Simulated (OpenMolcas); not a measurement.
# A workflow on Si2H5O (SMILES [SiH2]O[SiH3])

Aim: a single-point energy (ROHF/ANO-RCC-MB), then the energy (CASSCF(3,3)/ANO-RCC-VDZP), then the energy along one coordinate (CASPT2(3,3)/ANO-RCC-VDZP), then an energy scan (SC-NEVPT2(3,3)/ANO-RCC-VDZP), then the energy along one coordinate (MC-PDFT[tPBE](3,3)/ANO-RCC-VDZP) of Si2H5O. 

The calculation is run with OpenMolcas 26.06.

### 1 The system as given

The species is Si2H5O (8 atoms), meant as a doublet with charge 0. As SMILES, `[SiH2]O[SiH3]`. Geometry: relaxed at PBE0-D4/def2-TZVP. This is one conformer, not always the lowest.

Bond lengths: Si1–O2 1.637 Å, O2–Si3 1.638 Å, Si1–H4 1.490 Å, Si1–H5 1.494 Å, Si3–H6 1.482 Å, Si3–H7 1.485 Å, Si3–H8 1.486 Å. Angles: Si1–O2–Si3 146.3°, O2–Si1–H4 107.9°, O2–Si1–H5 109.9°, O2–Si3–H6 108.1°, O2–Si3–H7 109.9°, O2–Si3–H8 110.1°, H4–Si1–H5 110.4°, H6–Si3–H7 109.7°, H6–Si3–H8 109.8°, H7–Si3–H8 109.2°.

### 2 A single-point energy at ROHF/ANO-RCC-MB (DKH2) (run 1)

Input file struct.xyz:

```xyz
8

Si    -1.281200     0.933000    -0.865900
O     -0.352300    -0.279200    -0.276900
Si     0.765000    -0.723000     0.835900
H     -1.902800     0.458100    -2.133600
H     -0.440600     2.142000    -1.118700
H      1.291900    -2.054600     0.453100
H      0.138100    -0.799300     2.180400
H      1.874100     0.266000     0.869800
```

Input file step1.inp:

```
&GATEWAY
  COORD=struct.xyz
  BASIS=ANO-RCC-MB
  GROUP=NoSym

&SEWARD

&SCF
  UHF
  SPIN=2
  PRORBITALS=0

&RASSCF
  FILEORB=$Project.UnaOrb
  SPIN=2
  NACTEL=1 0 0
  INACTIVE=20
  RAS2=1
  OUTORBITALS=Canonical
  ORBLISTING=Nothing
```

Command:

```console
export MOLCAS_MEM=1860
pymolcas step1.inp > step1.log
```

Output, shortened:

```text
--- Start Module: gateway ---
[...]
--- Stop Module: gateway /rc=_RC_ALL_IS_WELL_ ---
[...]
      Basis functions           28
[...]
--- Start Module: scf ---
[...]
       Convergence after  11 Iterations
[...]
::    Total SCF energy                               -656.6799181812
[...]
      Total spin, S                                     0.5009100015
[...]
--- Stop Module: scf /rc=_RC_ALL_IS_WELL_ ---
--- Start Module: rasscf ---
[...]
      Number of active orbitals                  1
[...]
      Spin quantum number                      0.5
[...]
      Active orbitals                            1
[...]
      Number of CSFs                             1
[...]
      Number of root(s) required                 1
[...]
      Convergence after  7 iterations
[...]
      printout of CI-coefficients larger than  0.05 for root  1
      energy=    -656.679529
      conf/sym  1     Coeff  Weight
             1  u   1.00000 1.00000
      Natural orbitals and occupation numbers for root  1
      sym 1:   1.000000
      ************************************************************************************************************************
      *                                                    Final results                                                     *
[...]
::    RASSCF root number  1 Total energy:   -656.67952933
[...]
      Total electronic charge=   41.000000
      Total            charge=   -0.000000
[...]
      Dipole Moment (debye):
      Origin of the operator (angstrom)=   -0.2482    0.0185   -0.0651
                   X= -1.2319E-01               Y=  5.6788E-01               Z=  7.5896E-01           Total=  9.5587E-01
      Quadrupole Moment (debye*angstrom):
[...]
--- Stop Module: rasscf /rc=_RC_ALL_IS_WELL_ ---
[...]
```

Wall time 2.5 s (1 thread of Intel Xeon 6975P-C (Granite Rapids), shared host); peak memory 0.38 GiB.

### 3 The energy at CASSCF(3,3)/ANO-RCC-VDZP (DKH2, RICD fitting) (run 2)

struct.xyz is that of step 2.

Input file step2.input:

```
&GATEWAY
 Coord=struct.xyz
 Basis=ANO-RCC-MB
 Group=NoSym

&SEWARD

&RASSCF
 FileOrb=$CurrDir/step1.RasOrb
 Alter=2
 1 17 20
 1 22 28
 Spin=2
 Nactel=3 0 0
 Inactive=19
 Ras2=3
 OrbListing=Nothing
>>> COPY $Project.RunFile RUNFIL1
>>> COPY $Project.RasOrb INPORB

&GATEWAY
 Coord=struct.xyz
 Basis=ANO-RCC-VDZP
 Group=NoSym
 RICD

&SEWARD
>>> COPY $Project.RunFile RUNFIL2

&EXPBAS

&RASSCF
 FileOrb=$Project.ExpOrb
 Spin=2
 Nactel=3 0 0
 Inactive=19
 Ras2=3
 OrbListing=Nothing
 OrbAppear=Compact
```

Command:

```console
export MOLCAS_MEM=1860
pymolcas step2.input > step2.log
```

Output, shortened:

```text
--- Start Module: gateway ---
[...]
      Basis functions           28
[...]
      Number of active orbitals                  3
[...]
      Spin quantum number                      0.5
[...]
      Active orbitals                            3
[...]
      Number of CSFs                             8
[...]
      Number of root(s) required                 1
[...]
      Convergence after 22 iterations
[...]
      printout of CI-coefficients larger than  0.05 for root  1
      energy=    -656.692752
      conf/sym  111     Coeff  Weight
             1  2u0   0.99564 0.99131
             8  0u2   0.09278 0.00861
      Natural orbitals and occupation numbers for root  1
      sym 1:   1.982679   0.999961   0.017359
      ************************************************************************************************************************
      *                                                    Final results                                                     *
[...]
::    RASSCF root number  1 Total energy:   -656.69275196
[...]
      Basis functions           75
[...]
      Convergence after 34 iterations
[...]
::    RASSCF root number  1 Total energy:   -656.99513144
[...]
      Total electronic charge=   41.000000
      Total            charge=   -0.000000
[...]
```

It took 7.5 s on 1 thread of Intel Xeon 6975P-C (Granite Rapids), shared host; peak memory 0.38 GiB.

[end of part 1 of 4]
